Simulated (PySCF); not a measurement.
# One shape, several levels: MgNH2Cl (SMILES [NH2][Mg][Cl])

Aim: a comparison of 4 runs (HF/def2-SVP, B3LYP/6-31G*, wB97X/def2-TZVP, MP2/cc-pVTZ) of MgNH2Cl. The job is set up through a Python script.

The calculation is run with PySCF 2.14.0.

**1. The structure to begin with**

The species is MgNH2Cl (5 atoms), meant as a singlet with charge 0. SMILES: `[NH2][Mg][Cl]`. The coordinates come from a PBE0-D4/def2-TZVP relaxation.

Bond lengths: N1–Mg2 1.874 Å, Mg2–Cl3 2.184 Å, N1–H4 1.009 Å, N1–H5 1.009 Å. Angles: N1–Mg2–Cl3 180.0°, Mg2–N1–H4 126.3°, Mg2–N1–H5 126.3°, H4–N1–H5 107.3°.

**2. Energy and gradient at HF/def2-SVP (run 1)**

geometry.xyz

```xyz
5
ClH2MgN
N     -0.617700     0.544600    -0.444600
Mg     0.624500    -0.561800     0.418000
Cl     2.072300    -1.850800     1.423300
H     -0.787700     1.519100    -0.248100
H     -1.241500     0.275300    -1.190000
```

job.py

```python
# [NH2][Mg][Cl]
from pyscf import gto, scf

molecule = gto.M(
    atom='geometry.xyz',
    verbose=4,
    charge=0,
    basis='def2-svp',
    max_memory=1860,
)

calc0 = scf.RHF(molecule)
calc0.conv_tol = 1e-10
calc0.kernel()
if not calc0.converged:
    calc0 = calc0.newton().run(calc0.mo_coeff, calc0.mo_occ)

etot = calc0.e_tot
print(f'total energy: {etot:.8f} hartree')
grad = calc0.nuc_grad_method().kernel()
calc0.analyze()
```

The run is started by

```
$ OMP_NUM_THREADS=1 python job.py
```

What it wrote:

```text
PySCF version 2.14.0

[... 80 lines left out ...]
DFT Exchange-Correlation Energy =      -51.034867945132987
[... 13 lines left out ...]
MO #12  energy= -1.05313174092558  occ= 2
[... 11 lines left out ...]
MO #24  energy= 0.188385125471524  occ= 0
[... 11 lines left out ...]
MO #36  energy= 0.934439755270328  occ= 0
[... 11 lines left out ...]
MO #48  energy= 1.39456407525047   occ= 0
[... 11 lines left out ...]
MO #60  energy= 3.78802654094013   occ= 0
[... 68 lines left out ...]
Dipole moment(X, Y, Z, Debye): -1.57639,  1.40045, -1.09168
```

Wall time 3.6 s (1 thread of Intel Xeon at 2.70GHz, shared host); peak memory 0.13 GiB.

**3. Energy and gradient at B3LYP/6-31G(d) (spherical functions) (run 2)**

run.py

```python
import pyscf.grad
from pyscf import gto, dft

mol = gto.M(
    atom='''
N     -0.617700     0.544600    -0.444600
Mg     0.624500    -0.561800     0.418000
Cl     2.072300    -1.850800     1.423300
H     -0.787700     1.519100    -0.248100
H     -1.241500     0.275300    -1.190000
''',
    max_memory=1860,
    verbose=4,
    basis='6-31g*',
)

mf = dft.RKS(mol)
mf.xc = 'b3lyp'
mf.grids.level = 5
mf.conv_tol = 1e-10
mf.kernel()
if not mf.converged:
    mf = mf.newton().run(mf.mo_coeff, mf.mo_occ)

e_final = mf.e_tot
print('E(%s) = %.9f' % ('B3LYP', e_final))
grad = mf.Gradients().kernel()
dip = mf.dip_moment()
pop, q = mf.mulliken_pop()
```

The run is started by

```
$ OMP_NUM_THREADS=1 python run.py
```

What it wrote:

```text
PySCF version 2.14.0

[... 73 lines left out ...]
converged SCF energy = -716.319590341678
[... 13 lines left out ...]
Dipole moment(X, Y, Z, Debye): -1.77938,  1.58169, -1.23308
[... 60 lines left out ...]
charge of    4H =      0.30862
```

It took 19 s on 1 thread of Intel Xeon at 2.70GHz, shared host; peak memory 0.55 GiB.

Run 3 isn't shown in full; the table further down has it.

**4. Energy and gradient at MP2/cc-pVTZ (run 4)**

job.py

```python
# [NH2][Mg][Cl]
import pyscf.grad
from pyscf import gto, scf, mp

system = gto.Mole()
system.atom = '''
N     -1.167284     1.029145    -0.840172
Mg     1.180134    -1.061648     0.789906
Cl     3.916079    -3.497505     2.689647
H     -1.488537     2.870683    -0.468841
H     -2.346095     0.520242    -2.248774
'''
system.verbose = 3
system.basis = 'cc-pvtz'
system.max_memory = 1860
system.spin = 0
system.unit = 'bohr'
system.build()

hf = scf.RHF(system)
hf.conv_tol = 1e-10
hf.kernel()
if not hf.converged:
    hf = hf.newton().run(hf.mo_coeff, hf.mo_occ)

pt = mp.MP2(hf, frozen=7).run()
energy = pt.e_tot
print('E(%s) = %.9f' % ('MP2', energy))
grad = pt.Gradients().kernel()
dip = hf.dip_moment()
pop, q = hf.mulliken_pop()
```

The run is started by

```
$ OMP_NUM_THREADS=1 python job.py
```

What it wrote:

```text
converged SCF energy = -714.873647606597
[... 11 lines left out ...]
Dipole moment(X, Y, Z, Debye): -1.57842,  1.40250, -1.09342
[... 132 lines left out ...]
charge of    4H =      0.16267
```

Wall time 58 s (1 thread of Intel Xeon at 2.70GHz, shared host); peak memory 2 GiB.

**5. Overview of the runs**

```
run                               level  integration grid  frozen core orbitals  energy (Eh)  dipole moment (D) of the reference  HOMO energy (eV)  LUMO energy (eV)  wall time
  1                         HF/def2-SVP                 –                     –  -714.565315                                2.37             -9.95              0.98      3.6 s
  2  B3LYP/6-31G* (spherical functions)                 5                     –  -716.319590                                2.68             -6.08             -1.38       19 s
  3                     wB97X/def2-TZVP                 5                     –  -716.346868                                2.37             -9.16              0.49       65 s
  4                         MP2/cc-pVTZ                 –                     7  -715.341549                                2.38             -9.96              0.90       58 s
```

**6. What came out**

| quantity | value |
| --- | --- |
| run 4: total energy | -715.34155 Eh |
| run 4: dipole moment (Hartree–Fock density) | 2.38 D |
| run 4: HOMO energy (Hartree–Fock orbitals) | -9.96 eV |
| run 4: LUMO energy (Hartree–Fock orbitals) | 0.90 eV |
| run 4: HOMO–LUMO gap (Hartree–Fock orbitals) | 10.86 eV |
| run 4: correlation energy (7 core orbitals frozen) | -467.9 mEh |
| run 4: largest force on an atom | 0.138 eV/Å |

Over runs 1, 2, 3 the dipole moment (its size) runs from 2.37 D (wB97X/def2-TZVP) to 2.68 D (B3LYP/6-31G*). The two ends differ in method and basis. Over runs 1, 2, 3 the HOMO–LUMO gap runs from 4.70 eV (B3LYP/6-31G*) to 10.93 eV (HF/def2-SVP). Totals of different functionals can't be ranked against each other. All runs together took 2.4 min, the longest 65 s.
